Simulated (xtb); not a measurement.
xtb input (GFN2-xTB):

```bash
xtb mol.xyz --gfn 2 --sp --chrg -1 --uhf 0
```
mol.xyz:
```
11

C      0.00665950     1.54479392     0.01509290
C      1.17493834     0.74565165     0.01275948
C      1.19231559    -0.65251117    -0.00079146
C     -0.00587912    -1.36377009    -0.01332427
C     -1.19789656    -0.64209902    -0.01185711
C     -1.16846543     0.75585990     0.00191054
H      2.15387681     1.23679856     0.02212182
H      2.13917154    -1.19434108    -0.00165057
H     -0.01056120    -2.44986618    -0.02393561
H     -2.14938844    -1.17565942    -0.02150474
H     -2.14313261     1.25551703     0.00222853
```

End of the output:

```

Wiberg/Mayer (AO) data.
largest (>0.10) Wiberg bond orders for each atom

 ---------------------------------------------------------------------------
     #   Z sym  total        # sym  WBO       # sym  WBO       # sym  WBO
 ---------------------------------------------------------------------------
     1   6 C    2.935 --     6 C    1.367     2 C    1.367     4 C    0.116
     2   6 C    3.959 --     3 C    1.451     1 C    1.367     7 H    0.965
     3   6 C    3.975 --     2 C    1.451     4 C    1.419     8 H    0.964
     4   6 C    3.973 --     5 C    1.419     3 C    1.419     9 H    0.967
                             1 C    0.116
     5   6 C    3.975 --     6 C    1.451     4 C    1.419    10 H    0.964
     6   6 C    3.959 --     5 C    1.451     1 C    1.367    11 H    0.965
     7   1 H    0.993 --     2 C    0.965
     8   1 H    0.994 --     3 C    0.964
     9   1 H    0.995 --     4 C    0.967
    10   1 H    0.994 --     5 C    0.964
    11   1 H    0.993 --     6 C    0.965
 ---------------------------------------------------------------------------

Topologies differ in total number of bonds
Writing topology from bond orders to xtbtopo.mol

molecular dipole:
                 x           y           z       tot (Debye)
 q only:       -0.002      -0.483      -0.005
   full:       -0.006      -1.405      -0.014       3.571
molecular quadrupole (traceless):
                xx          xy          yy          xz          yz          zz
 q only:       -2.833      -0.003      -3.725      -0.044      -0.100       6.558
  q+dip:        2.276      -0.036      -6.010      -0.007      -0.095       3.735
   full:        1.295      -0.038      -7.521      -0.023      -0.134       6.226

           -------------------------------------------------
          | TOTAL ENERGY              -15.468794969500 Eh   |
          | GRADIENT NORM               0.028376159156 Eh/α |
          | HOMO-LUMO GAP               2.077913611291 eV   |
           -------------------------------------------------

------------------------------------------------------------------------
Note: The following floating-point exceptions are signalling: IEEE_UNDERFLOW_FLAG IEEE_DENORMAL
normal termination of xtb
------------------------------------------------------------------------
 total:
 SCF:
```
